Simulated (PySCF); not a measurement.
# Telling isomers of C5H8O apart by NMR

Method: spin–spin couplings from B3LYP/pcJ-1 (spin–dipole term left out of most H,H and C,H couplings), shieldings: GIAO PBE0/pcSseg-1, geometry: PBE0-D3(BJ)/def2-SVP, in PySCF 2.14.0 with density-fitted response routines (no relativistic terms, no solvent model, averaged over atoms made equivalent by symmetry, fast rotation or ring inversion, single conformer).

δ = σ(ref) − σ, references computed at the same level: 1H and 13C against TMS. Multiplet labels drop J under 1 Hz and among equivalent protons, and merge close values. Unscaled 3J(H,H) run several per cent high. Shifts are as computed. Against solution values, carbons near 30 ppm lie about +2 ppm off and those near 130 ppm about +5 ppm. Of 1309 compounds with measured shifts, 239 miss one by over three times the rms of a fit or turn the order of signals round; such compounds aren't used in these exercises. OH and NH positions are gas-phase values without hydrogen bonding to other molecules.

(1) Tabulate the signals of `C=C/C=C\CO`, `C/C=C(/C)C=O` and their relative energies.

(2) What is the quickest way to tell C=C/C=C\CO from C/C=C(/C)C=O?

## Answers

(1) 
| SMILES | carbon types | δC | δH | E rel. (kcal/mol) |
| --- | --- | --- | --- | --- |
| C=C/C=C\CO | 3×CH 2×CH2 | 140.6, 138.8, 138.2, 127.1, 60.8 | 6.81 (m, 1H), 6.10 (ttd, 1H), 5.81 (dtq, 1H), 5.50 (ddd, 1H), 5.44 (dq, 1H), 4.32 (dd, 2H), -0.30 (br s, 1H) | 19.5 |
| C/C=C(/C)C=O | 1×C 2×CH 2×CH3 | 190.6, 151.4, 144.0, 20.6, 14.6 | 10.26 (s, 1H), 6.58 (qq, 1H), 2.21 (dq, 3H), 1.76 (quint, 3H) | 0.0 |

Energies are electronic energies at PBE0/pcSseg-1 on these geometries, without zero-point or thermal terms, each for the one conformer computed, which needn't be the lowest.

(2) Both give the same number of carbon signals, but DEPT or the intensities differ. The first has a terminal =CH2 carbon at 127.1 ppm, the second an α carbon of a C=C–C=O unit (C) at 144.0 ppm. Their most deshielded carbons lie at 140.6 and 190.6 ppm. In the proton spectra the most deshielded non-exchanging signals are 6.81 (m, 1H) and 10.26 (s, 1H).

Wall-clock times with 14 atoms in the input: PBE0/pcSseg-1 NMR shielding (2 runs), 12 s each; B3LYP/pcJ-1 indirect spin-spin coupling (2 runs), 29 to 36 s each. They ran on one thread (processor not recorded). Each time covers all that its run computed.
